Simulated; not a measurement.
The gradient vanishes at this geometry of SiH4.

```xyz
5

Si     0.0000     0.0000     0.0000
H      1.5206     0.0000     0.0000
H      0.0000     1.5206     0.0000
H     -1.5206     0.0000     0.0000
H      0.0000    -1.5206     0.0000
```
Charge 0, spin multiplicity 1.

Task: A frequency calculation with Hartree-Fock/def2-TZVP, restricted as run follows. What does it show?

Result: First-order saddle, 2034i cm⁻¹. Modes (cm⁻¹): 2034i, 1069, 1247, 1247, 1523, 1834 (the lowest ones). The lowest imaginary mode moves mainly H2, H3, H4, H5. Stepping along it and relaxing lowers the energy by 91.4 kcal/mol: the bonds are kept, in a shape that is tetrahedral (that point against this one: H–Si 1.48 against 1.52 Å; sorted bond angles differing by up to 71°), and the point group is then Td (minimum).
